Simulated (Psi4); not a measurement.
**Si2H6 (Si(SiH3)H3): wB97X-V/aug-cc-pVDZ**

What is the vertical singlet–triplet gap of Si2H6 (Si(SiH3)H3) at wB97X-V/aug-cc-pVDZ? The job is set up through a Python script.

Program for the calculation: Psi4 1.11.

2 further runs of the same task are left out: 2 that didn't finish.

**1. The system as given**

The species is Si2H6 (8 atoms), meant as a singlet with charge 0. As SMILES, `[H][Si]([H])([H])[SiH3]`. Geometry: relaxed at GFN2-xTB.

Bond lengths: Si1–Si2 2.306 Å, Si2–H3 1.466 Å, Si2–H4 1.466 Å, Si2–H5 1.466 Å, Si1–H6 1.466 Å, Si1–H7 1.465 Å, Si1–H8 1.466 Å. Some angles: Si1–Si2–H3 112.6°, Si1–Si2–H4 112.5°, Si1–Si2–H5 112.6°, Si2–Si1–H6 112.4°, Si2–Si1–H7 112.6°, Si2–Si1–H8 112.4°, H3–Si2–H4 106.2°, H3–Si2–H5 106.2°, H4–Si2–H5 106.2°, H6–Si1–H7 106.3°.

**2. A single-point energy at wB97X-V/aug-cc-pVDZ**

job.py reads:

```python
import psi4

psi4.set_memory(1600000000)
psi4.set_num_threads(1)
psi4.set_output_file('output.dat', False)

m = psi4.geometry("""
0 1
Si    -0.003820     0.008720    -1.153760
Si     0.003300    -0.007010     1.151760
H      0.787910     1.093190     1.720490
H      0.570390    -1.241800     1.702990
H     -1.342970     0.113550     1.719020
H      1.349220    -0.009830    -1.716900
H     -0.663510     1.194270    -1.706010
H     -0.700510    -1.151100    -1.717600
units angstrom
symmetry c1
no_reorient
no_com
""")

psi4.set_options(dict(puream=True, e_convergence=1e-09, d_convergence=1e-08, scf_type='pk', dft_radial_points=99, dft_spherical_points=590))

result = psi4.energy('wb97x-v/aug-cc-pVDZ')
print(f'total energy {result:.8f} hartree = {result * 27.211386:.5f} eV')
```

Command:

```sh
python job.py
```

output.dat:

```text
[...]
  Running in c1 symmetry.
[...]
  Nuclear repulsion =   91.911215534472618
[...]
  Multiplicity = 1
[...]
  Nalpha       = 17
  Nbeta        = 17
[...]
    Number of basis functions: 108
[...]
   @RKS iter   1:  -582.44061307320180   -5.24714e-01   1.58909e-03 ADIIS/DIIS
[...]
   @RKS iter   9:  -582.47111483983963   -5.22959e-12   1.66288e-09 DIIS
[...]
    Orbital Energies [Eh]
    ---------------------
    Doubly Occupied:
       1A    -66.148986     2A    -66.148920     3A     -5.391822
       4A     -5.391706     5A     -3.741649     6A     -3.741533
       7A     -3.741532     8A     -3.741410     9A     -3.741408
      10A     -3.740956    11A     -0.705229    12A     -0.633306
      13A     -0.469954    14A     -0.469938    15A     -0.440227
      16A     -0.440189    17A     -0.403633
[...]
  @RKS Final Energy:  -582.47111483983963
   => Energetics <=
    Nuclear Repulsion Energy =             91.9112155344726176
    One-Electron Energy =                -988.6068087141500200
    Two-Electron Energy =                 346.5671460857813031
    DFT Exchange-Correlation Energy =     -32.4830495225046150
    Empirical Dispersion Energy =           0.0000000000000000
    VV10 Nonlocal Energy =                  0.1403817765610745
    Total Energy =                       -582.4711148398396290
[...]
 Multipole Moments:
 ------------------------------------------------------------------------------------
     Multipole            Electronic (a.u.)      Nuclear  (a.u.)        Total (a.u.)
 ------------------------------------------------------------------------------------
 L = 1.  Multiply by 2.5417464519 to convert [e a0] to [Debye]
 Dipole X            :          0.0120538           -0.0127557           -0.0007018
 Dipole Y            :         -0.0401351            0.0419897            0.0018547
 Dipole Z            :          0.0446053           -0.0491518           -0.0045465
 Magnitude           :                                                    0.0049601
[...]
```

On the terminal:

```text
total energy -582.47111484 hartree = -15849.84634 eV
```

Run time: 1.9 min. Hardware: 1 thread of Intel Xeon Platinum 8488C (Sapphire Rapids), shared host; peak memory 0.81 GiB.

**3. The triplet**

h6si2.py reads:

```python
import psi4

psi4.set_memory('1600 MB')
psi4.set_num_threads(1)
psi4.set_output_file('run.log', False)

molecule = psi4.geometry("""
0 3
Si    -0.003820     0.008720    -1.153760
Si     0.003300    -0.007010     1.151760
H      0.787910     1.093190     1.720490
H      0.570390    -1.241800     1.702990
H     -1.342970     0.113550     1.719020
H      1.349220    -0.009830    -1.716900
H     -0.663510     1.194270    -1.706010
H     -0.700510    -1.151100    -1.717600
units angstrom
symmetry c1
no_reorient
no_com
""")

options = {'basis': 'aug-cc-pVDZ', 'reference': 'uks', 'puream': True, 'e_convergence': 1e-09, 'd_convergence': 1e-08, 'scf_type': 'pk', 'dft_radial_points': 99, 'dft_spherical_points': 590, 'maxiter': 200}
psi4.set_options(options)

result = psi4.energy('WB97X-V', molecule=molecule)
print(f'total energy {result:.8f} hartree = {result * 27.211386:.5f} eV')
```

Command:

```sh
python h6si2.py
```

run.log:

```text
[...]
  Running in c1 symmetry.
[...]
  Nuclear repulsion =   91.911215534472618
[...]
  Multiplicity = 3
[...]
  Nalpha       = 18
  Nbeta        = 16
[...]
    Number of basis functions: 108
[...]
   @UKS iter   1:  -582.18438005434541   -2.68481e-01   1.37889e-03 DIIS/ADIIS
[...]
   @UKS iter  27:  -582.21348403667889   -1.73941e-11   7.75413e-09 DIIS
[...]
   @S^2 Observed:                2.005734427E+00
[...]
    Orbital Energies [Eh]
    ---------------------
    Alpha Occupied:
       1A    -66.198068     2A    -66.197886     3A     -5.434512
       4A     -5.434287     5A     -3.790840     6A     -3.790054
       7A     -3.782885     8A     -3.782660     9A     -3.781339
      10A     -3.781116    11A     -0.747256    12A     -0.655835
      13A     -0.494753    14A     -0.491879    15A     -0.468515
      16A     -0.460790    17A     -0.459684    18A     -0.148440
    Alpha Virtual:
      19A      0.034387    20A      0.034929    21A      0.055581
      22A      0.065654    23A      0.066000    24A      0.066667
      25A      0.067954    26A      0.068176    27A      0.085221
[...]
  @UKS Final Energy:  -582.21348403667889
   => Energetics <=
    Nuclear Repulsion Energy =             91.9112155344726176
    One-Electron Energy =                -987.2900370007213269
    Two-Electron Energy =                 345.4717558389726264
    DFT Exchange-Correlation Energy =     -32.4464838829065272
    Empirical Dispersion Energy =           0.0000000000000000
    VV10 Nonlocal Energy =                  0.1400654735035939
    Total Energy =                       -582.2134840366790058
[...]
 Multipole Moments:
 ------------------------------------------------------------------------------------
     Multipole            Electronic (a.u.)      Nuclear  (a.u.)        Total (a.u.)
 ------------------------------------------------------------------------------------
 L = 1.  Multiply by 2.5417464519 to convert [e a0] to [Debye]
 Dipole X            :         -0.0145295           -0.0127557           -0.0272852
 Dipole Y            :         -0.0589654            0.0419897           -0.0169757
 Dipole Z            :          0.0425101           -0.0491518           -0.0066417
 Magnitude           :                                                    0.0328141
[...]
```

Standard output:

```text
total energy -582.21348404 hartree = -15842.83585 eV
```

Run time: 5.8 min. Hardware: 1 thread of Intel Xeon Platinum 8488C (Sapphire Rapids), shared host; peak memory 0.81 GiB.

**4. Results**

Level: wB97X-V/aug-cc-pVDZ.

```
                                        quantity          value
                           singlet: total energy  -582.47111 Eh
                          singlet: dipole moment         0.01 D
                            singlet: HOMO energy      -10.98 eV
                            singlet: LUMO energy        1.02 eV
                          singlet: HOMO–LUMO gap       12.00 eV
                           triplet: total energy  -582.21348 Eh
                          triplet: dipole moment         0.08 D
     triplet: HOMO energy (highest over α and β)       -4.04 eV
                                   triplet: ⟨S²⟩          2.006
vertical energy of the triplet above the singlet       7.010 eV
```

What this shows: At this shape the triplet lies 7.01 eV (676 kJ/mol) above the singlet.
